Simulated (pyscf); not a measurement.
Elementary routes open to H₂Si=P–SiH₃ + hydrogen (H₂) in the gas phase (singlet surface):
A. H₃Si–PH₂ + silylene (SiH₂) [singlet] (P–Si, H–H broken; H–P, H–P formed)
B. H₃Si–PH–SiH₃ (H–H broken; H–Si, H–P formed)

Optimised with ωB97X-D3(BJ)/def2-SVP in PySCF.

### Question
Rank the routes by free-energy barrier at 1200 K, lowest first, for ωB97M-D3(BJ)/def2-TZVP energies (ideal gas, 1 atm, RRHO with modes under 100 cm⁻¹ raised to 100, one conformer, R ln 2 for chiral ones without a mode under 150 cm⁻¹).

### Answer
B (2.79 eV), A (3.43 eV)

Route B is the fastest of these, ahead of the next by 0.64 eV. The most stable products are those of B (ΔG = -0.08 eV), so kinetics and thermodynamics agree. At 298 K B is still the fastest. A: On the product side the descent ends in an adduct with a P–Si contact, 1.40 eV under the separated species and 2.22 eV under the saddle at ωB97X-D3(BJ)/def2-TZVP. Only these routes are compared; each barrier is that of the saddle found, and lower ones may exist.
